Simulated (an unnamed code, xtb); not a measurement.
Dimer: HCl (SMILES Cl) (first 2 atoms) with H2S (SMILES S); geometry from B3LYP-D3(BJ)/def2-TZVP, rigid monomers moved along the line of their centres of mass till H2···S3 is 4.30 Å.
(charge 0, multiplicity 1):
```xyz
5

Cl     0.5536     0.1862    -0.6266
H      0.4726     0.3489     0.6605
S      0.1327     0.5260     4.9411
H     -0.9984    -0.1983     4.9182
H      0.9028    -0.5654     5.0844
```

Counterpoise-corrected where a basis set is named; no monomer relaxation.

Correlated levels freeze the cores.

Run with the unnamed code (Gaussian orbitals); xtb for the GFN methods. Each number belongs to the level named beside it.

Task: What is the computed interaction energy (GFN-FF)?

Result: -13 meV

The unnamed code is a program for electronic structure.
